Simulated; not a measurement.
We consider cubic perovskite KTaO3, described by PBE (plane waves, PAW).

Settings: plane-wave cutoff 520 eV, 6×6×6 k mesh, perturbation theory, scalar-relativistic PAW data made under PBE.

Computed at the level's own relaxed cell.

Space group Pm-3m (No. 221); a = b = c = 4.0245 Å, α = β = γ = 90.00°

```csv
atom,site,symmetry,x,y,z
K,1a,m-3m,0.0000,0.0000,0.0000
Ta,1b,m-3m,0.5000,0.5000,0.5000
O,3c,4/mm.m,0.0000,0.5000,0.5000
```

Harmonic phonon frequencies (cm⁻¹; i marks an imaginary mode; at Γ without the LO shift):

```json
[
 {"q point": "Γ", "frequencies": "89i 89i 89i 0 0 0 178 178 178 262 262 262 503 503 503"},
 {"q point": "X", "frequencies": "21i 21i 160 160 165 165 187 201 284 328 328 416 470 470 804"},
 {"q point": "M", "frequencies": "19 146 146 160 162 233 233 328 328 349 349 416 437 533 851"},
 {"q point": "R", "frequencies": "156 156 156 174 174 174 251 251 251 421 421 421 498 498 884"}
]
```

Imaginary modes appear, so the structure is dynamically unstable at this level.

Note: the relaxation could not lower the start's symmetry, so the cell can be a saddle point above a distorted one; the run finds an imaginary mode (89i cm⁻¹), so the cell is a saddle point at this level.
